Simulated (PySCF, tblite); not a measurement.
# ClF: metal-cation adducts

Wanted: metal-cation adducts for ClF (`FCl`).

Programs: tblite 0.8.0 and PySCF 2.14.0, with routines of our own; each step states its level. All values are computed. Atoms count from 0.

### Step 1. The system as given

2 atoms, charge 0, multiplicity 1; geometry from: start built from the parent or by distance geometry.

### Step 2. Geometry optimisation with GFN2-xTB

What the job is given:

```
{"job": {"kind": "relax", "xc": "GFN2-xTB", "basis": "xTB"}, "charge": 0, "multiplicity": 1}
F      0.864300    -0.006100    -0.005300
Cl    -0.858800     0.008700    -0.023000
```

Run with:

```sh
> OMP_NUM_THREADS=1 python redox_run.py task.json out
```

One launch serves the whole session: the jobs run in the order shown.

The program printed:

```text
step      E/eV     max force
  0    -250.83600    0.760
  1    -250.84846    0.381
  2    -250.85226    0.038
  3    -250.85229    0.002
```

Along the way:

```
step  energy from step 0 (eV)  largest force (eV/Å)
   0                   0.0000                0.7601
   1                  -0.0125                0.3810
   2                  -0.0163                0.0380
   3                  -0.0163                0.0020
```

The bond:

```
  bond  before (Å)  after (Å)  change (Å)
F0–Cl1       1.723      1.682      -0.042
```

The final coordinates are the input of the step that follows.

### Step 3. Vibrational analysis with GFN2-xTB

What the job is given:

```
{"job": {"kind": "ir", "xc": "GFN2-xTB", "basis": "xTB"}, "charge": 0, "multiplicity": 1}
F      0.843533    -0.005940    -0.005495
Cl    -0.838019     0.008476    -0.022802
```

The program printed:

```text
mode    cm-1     km/mol
  1     664.5     74.80
ZPE 3.975  H(298)-E 12.987  G(298)-E -52.237 kJ/mol  S 218.76 J/(mol K)
```

The strongest bands and the atoms that carry them (share of the mass-weighted mode):

```
cm⁻¹  km/mol              atoms
 664    74.8  F0 65 %, Cl1 35 %
```

### Step 4. Optimising the geometry at PBE0-D3(BJ)/def2-SVP

What the job is given:

```
{"job": {"xc": "PBE0", "basis": "def2-SVP", "d3": "d3bj", "grid": 1, "kind": "geom"}, "charge": 0, "multiplicity": 1}
F      0.843533    -0.005940    -0.005495
Cl    -0.838019     0.008476    -0.022802
```

The program printed:

```text
step   0  E = -559.47578930  max force = 0.019510
step   1  E = -559.47644251  max force = 0.003513
step   2  E = -559.47646086  max force = 0.000708
step   3  E = -559.47646177  max force = 0.000059
optimisation converged
```

Wall time 1.2 s (1 thread of Arm Neoverse V2, shared host).

Along the way:

```
step  energy from step 0 (eV)  largest force component (eV/Å)
   0                   0.0000                          1.0032
   1                  -0.0178                          0.1806
   2                  -0.0183                          0.0364
   3                  -0.0183                          0.0030
```

The bond:

```
  bond  before (Å)  after (Å)  change (Å)
F0–Cl1       1.682      1.644      -0.038
```

The end geometry stands in the next job.

```
                         at the end point           value
  point group (found at 0.08 Å tolerance)           Cinfv
rotational constants (GHz, main isotopes)  15.197, 15.197
                        dipole moment (D)            1.15
```

### Step 5. Harmonic vibrations (ClF): PBE0-D3(BJ)/def2-SVP

What the job is given:

```
{"job": {"xc": "PBE0", "basis": "def2-SVP", "d3": "d3bj", "grid": 2, "kind": "hessian"}, "charge": 0, "multiplicity": 1}
F      0.819918     0.057142    -0.081105
Cl    -0.814408    -0.054607     0.052807
```

The program printed:

```text
coarse grid: 2712 points
cycle   1  E = -559.3971978693  dE =  1.076e-01  |g| = 3.599e-01  |ddm| = 1.555e+00
cycle   2  E = -559.3631748609  dE =  3.402e-02  |g| = 5.630e-01  |ddm| = 5.652e-01
cycle   3  E = -559.4193419573  dE = -5.617e-02  |g| = 5.724e-02  |ddm| = 3.817e-01
cycle   4  E = -559.4199668664  dE = -6.249e-04  |g| = 9.205e-03  |ddm| = 4.338e-02
cycle   5  E = -559.4199861591  dE = -1.929e-05  |g| = 1.278e-03  |ddm| = 8.028e-03
cycle   6  E = -559.4199865616  dE = -4.025e-07  |g| = 9.611e-05  |ddm| = 1.423e-03
final grid: 23352 points
cycle   7  E = -559.4764733417  dE = -2.841e-06  |g| = 2.251e-03  |ddm| = 5.313e-03
cycle   8  E = -559.4764716100  dE =  1.732e-06  |g| = 3.854e-03  |ddm| = 4.536e-03
cycle   9  E = -559.4764744130  dE = -2.803e-06  |g| = 2.288e-04  |ddm| = 2.551e-03
cycle  10  E = -559.4764744229  dE = -9.933e-09  |g| = 1.762e-05  |ddm| = 2.720e-04
cycle  11  E = -559.4764744230  dE = -4.923e-11  |g| = 3.940e-06  |ddm| = 1.646e-05
converged SCF energy = -559.4764744230

mode    cm-1
  1     802.1
ZPE 4.798  H(298)-E 13.678  G(298)-E -51.249 kJ/mol  S 217.77 J/(mol K)
```

It took 1.8 s on 1 thread of Arm Neoverse V2, shared host.

Zero-point energy 4.80 kJ/mol (xTB gave 3.98).

### Step 6. Single point (ClF): wB97X-D3(BJ)/def2-TZVP

Geometry: PBE0-D3(BJ)/def2-SVP.

What the job is given:

```
{"job": {"kind": "sp", "xc": "wB97X", "basis": "def2-TZVP", "d3": "d3bj", "grid": 2}, "charge": 0, "multiplicity": 1}
F      0.819918     0.057142    -0.081105
Cl    -0.814408    -0.054607     0.052807
```

The program printed:

```text
coarse grid: 2712 points
cycle   1  E = -560.0009045924  dE =  5.589e-02  |g| = 3.529e-01  |ddm| = 1.216e+00
cycle   2  E = -560.0109183608  dE = -1.001e-02  |g| = 2.879e-01  |ddm| = 3.019e-01
cycle   3  E = -560.0216742110  dE = -1.076e-02  |g| = 7.787e-02  |ddm| = 1.464e-01
cycle   4  E = -560.0225269685  dE = -8.528e-04  |g| = 9.753e-03  |ddm| = 3.324e-02
cycle   5  E = -560.0225568601  dE = -2.989e-05  |g| = 2.725e-03  |ddm| = 9.230e-03
cycle   6  E = -560.0225590379  dE = -2.178e-06  |g| = 5.537e-04  |ddm| = 2.326e-03
final grid: 23352 points
cycle   7  E = -560.0227422529  dE = -1.784e-05  |g| = 5.914e-03  |ddm| = 8.531e-03
cycle   8  E = -560.0227421543  dE =  9.856e-08  |g| = 5.063e-03  |ddm| = 3.883e-03
cycle   9  E = -560.0227452093  dE = -3.055e-06  |g| = 1.211e-03  |ddm| = 2.176e-03
cycle  10  E = -560.0227454111  dE = -2.018e-07  |g| = 4.225e-05  |ddm| = 5.637e-04
cycle  11  E = -560.0227454118  dE = -7.331e-10  |g| = 1.386e-05  |ddm| = 4.969e-05
converged SCF energy = -560.0227454118
```

Run time: 0.82 s. Hardware: 1 thread of Arm Neoverse V2, shared host.

### Step 7. Relaxing the molecule with GFN2-xTB

This step treats CsClF+, `FCl.[Cs+]`.

What the job is given:

```
{"job": {"kind": "relax", "xc": "GFN2-xTB", "basis": "xTB"}, "charge": 1, "multiplicity": 1}
F      0.836200     0.051000    -0.086400
Cl    -0.825100    -0.046000     0.029800
Cs    -4.325700    -0.264000     0.896100
```

The program printed:

```text
step      E/eV     max force
  0    -245.76775    0.404
  1    -245.77109    0.253
  2    -245.77466    0.279
  3    -245.77727    0.365
  4    -245.80856    0.923
  5    -245.90505    1.298
  6    -245.80497    1.022
  7    -245.76724    0.286
  8    -245.63350    1.799
  9    -245.76680    0.344
 10    -245.77509    0.840
 11    -245.76927    1.079
 12    -245.79531    0.486
 13    -245.84324    0.670
 14    -245.85438    1.592
 15    -245.89834    0.930
 16    -245.96421    0.275
 17    -246.06035    0.627
 18    -246.07418    1.452
 19    -246.12618    0.462
 20    -246.15413    0.134
 21    -246.17459    0.645
 22    -246.18455    0.161
 23    -246.19102    0.070
 24    -246.19444    0.202
 25    -246.19639    0.083
 26    -246.19861    0.156
 27    -246.19789    0.665
 28    -246.20399    0.125
 29    -246.21124    0.172
 30    -246.19714    0.304
 31    -246.21132    0.162
 32    -246.19705    0.309
 33    -246.21140    0.151
 34    -246.19749    0.282
 35    -246.16172    1.021
 36    -246.19777    0.264
 37    -246.20076    0.157
 38    -246.21555    0.171
 39    -246.20079    0.152
 40    -246.17673    0.796
 41    -246.20074    0.159
 42    -246.20473    0.100
 43    -246.19086    0.473
 44    -246.20458    0.131
 45    -246.21609    0.501
 46    -246.21846    0.539
 47    -246.23340    0.174
 48    -246.23095    0.381
 49    -246.23567    0.043
 50    -246.23610    0.031
 51    -246.23617    0.025
 52    -246.23619    0.024
 53    -246.23662    0.065
 54    -246.23693    0.065
 55    -246.23713    0.026
 56    -246.23715    0.007
```

Step by step: (not every step is listed) (the energy doesn't fall at every step)

```
step  energy from step 0 (eV)  largest force (eV/Å)
   0                   0.0000                0.4044
   1                  -0.0033                0.2528
   2                  -0.0069                0.2787
   3                  -0.0095                0.3647
   4                  -0.0408                0.9227
   5                  -0.1373                1.2981
   6                  -0.0372                1.0222
   7                   0.0005                0.2861
   8                   0.1343                1.7986
  12                  -0.0276                0.4863
  16                  -0.1965                0.2749
  20                  -0.3864                0.1344
  24                  -0.4267                0.2015
  28                  -0.4362                0.1248
  32                  -0.4293                0.3094
  36                  -0.4300                0.2640
  40                  -0.4090                0.7958
  44                  -0.4368                0.1315
  48                  -0.4632                0.3805
  51                  -0.4684                0.0249
  52                  -0.4684                0.0242
  53                  -0.4689                0.0646
  54                  -0.4692                0.0646
  55                  -0.4694                0.0262
  56                  -0.4694                0.0070
```

Distances of close pairs at the start and the end, largest changes first:

```
   bond  before (Å)  after (Å)  change (Å)
 F0–Cs2       5.264      2.511      -2.753
Cl1–Cs2       3.613      3.391      -0.222
 F0–Cl1       1.668      1.696      +0.028
```

The end geometry stands in the next job.

### Step 8. Vibrational analysis with GFN2-xTB

What the job is given:

```
{"job": {"kind": "ir", "xc": "GFN2-xTB", "basis": "xTB"}, "charge": 1, "multiplicity": 1}
F     -0.627334    -0.047302     0.601443
Cl    -0.662785    -0.011976    -1.093826
Cs    -3.024579    -0.199637     1.331916
```

The program printed:

```text
mode    cm-1     km/mol
  1      58.1      0.61
  2     102.1      5.36
  3     635.1    109.22
ZPE 4.756  H(298)-E 19.110  G(298)-E -74.538 kJ/mol  S 314.10 J/(mol K)
```

The strongest bands and the atoms that carry them (share of the mass-weighted mode):

```
cm⁻¹  km/mol                        atoms
  58     0.6  Cl1 68 %, Cs2 20 %, F0 12 %
 102     5.4            F0 88 %, Cs2 11 %
 635   109.2            F0 65 %, Cl1 35 %
```

### Step 9. Relaxing the molecule at PBE0-D3(BJ)/def2-SVP

This step treats CsClF+, `FCl.[Cs+]`.

What the job is given:

```
{"job": {"xc": "PBE0", "basis": "def2-SVP", "d3": "d3bj", "grid": 1, "kind": "geom"}, "charge": 1, "multiplicity": 1}
F     -0.627334    -0.047302     0.601443
Cl    -0.662785    -0.011976    -1.093826
Cs    -3.024579    -0.199637     1.331916
```

The program printed:

```text
step   0  E = -579.47419130  max force = 0.032149
step   1  E = -579.48343055  max force = 0.010572
step   2  E = -579.48495395  max force = 0.006145
step   3  E = -579.48614864  max force = 0.001797
step   4  E = -579.48648396  max force = 0.001422
step   5  E = -579.48664749  max force = 0.001838
step   6  E = -579.48678981  max force = 0.002174
step   7  E = -579.48692896  max force = 0.002210
step   8  E = -579.48682995  max force = 0.001650
step   9  E = -579.48682678  max force = 0.001165
step  10  E = -579.48688049  max force = 0.000936
step  11  E = -579.48696586  max force = 0.000785
step  12  E = -579.48707536  max force = 0.000841
step  13  E = -579.48722687  max force = 0.000912
step  14  E = -579.48751810  max force = 0.001316
step  15  E = -579.48757481  max force = 0.001073
step  16  E = -579.48785070  max force = 0.002299
step  17  E = -579.48793788  max force = 0.001779
step  18  E = -579.48799566  max force = 0.001082
step  19  E = -579.48797929  max force = 0.001663
step  20  E = -579.48800325  max force = 0.001486
step  21  E = -579.48804071  max force = 0.000589
step  22  E = -579.48807139  max force = 0.000903
step  23  E = -579.48810064  max force = 0.001118
step  24  E = -579.48810632  max force = 0.000836
step  25  E = -579.48812883  max force = 0.001721
step  26  E = -579.48815841  max force = 0.002392
step  27  E = -579.48818016  max force = 0.001263
step  28  E = -579.48823954  max force = 0.002905
step  29  E = -579.48830813  max force = 0.004609
step  30  E = -579.48841814  max force = 0.004804
step  31  E = -579.48847029  max force = 0.002150
step  32  E = -579.48849148  max force = 0.001431
step  33  E = -579.48851004  max force = 0.002624
step  34  E = -579.48853879  max force = 0.004506
step  35  E = -579.48857078  max force = 0.004638
step  36  E = -579.48864293  max force = 0.001655
step  37  E = -579.48866224  max force = 0.000777
step  38  E = -579.48866013  max force = 0.001353
step  39  E = -579.48866053  max force = 0.000987
step  40  E = -579.48866117  max force = 0.000667
step  41  E = -579.48866142  max force = 0.000559
step  42  E = -579.48866156  max force = 0.000513
step  43  E = -579.48866165  max force = 0.000503
step  44  E = -579.48866168  max force = 0.000496
step  45  E = -579.48866171  max force = 0.000493
optimisation not converged
```

Wall time 39 s (1 thread of Arm Neoverse V2, shared host).

Relaxation path: (not every step is listed) (the energy doesn't fall at every step)

```
step  energy from step 0 (eV)  largest force component (eV/Å)
   0                   0.0000                          1.6532
   1                  -0.2514                          0.5436
   2                  -0.2929                          0.3160
   3                  -0.3254                          0.0924
   4                  -0.3345                          0.0731
   5                  -0.3390                          0.0945
   6                  -0.3428                          0.1118
   7                  -0.3466                          0.1136
   8                  -0.3439                          0.0848
  11                  -0.3476                          0.0404
  14                  -0.3626                          0.0677
  17                  -0.3741                          0.0915
  20                  -0.3758                          0.0764
  23                  -0.3785                          0.0575
  26                  -0.3801                          0.1230
  29                  -0.3841                          0.2370
  32                  -0.3891                          0.0736
  35                  -0.3913                          0.2385
  38                  -0.3937                          0.0696
  40                  -0.3937                          0.0343
  41                  -0.3938                          0.0287
  42                  -0.3938                          0.0264
  43                  -0.3938                          0.0259
  44                  -0.3938                          0.0255
  45                  -0.3938                          0.0254
```

Close pairs (by a distance rule), those that changed most:

```
   bond  before (Å)  after (Å)  change (Å)
Cl1–Cs2       3.391      4.526      +1.135
 F0–Cs2       2.511      2.890      +0.380
 F0–Cl1       1.696      1.661      -0.035
```

The next job starts from the end point, and lists it.

The optimisation stopped before it met its thresholds, so this geometry is not quite a stationary point, and what follows inherits that.

```
                         at the end point                value
  point group (found at 0.08 Å tolerance)                   Cs
rotational constants (GHz, main isotopes)  609.0, 0.800, 0.799
```

[end of part 1 of 3]
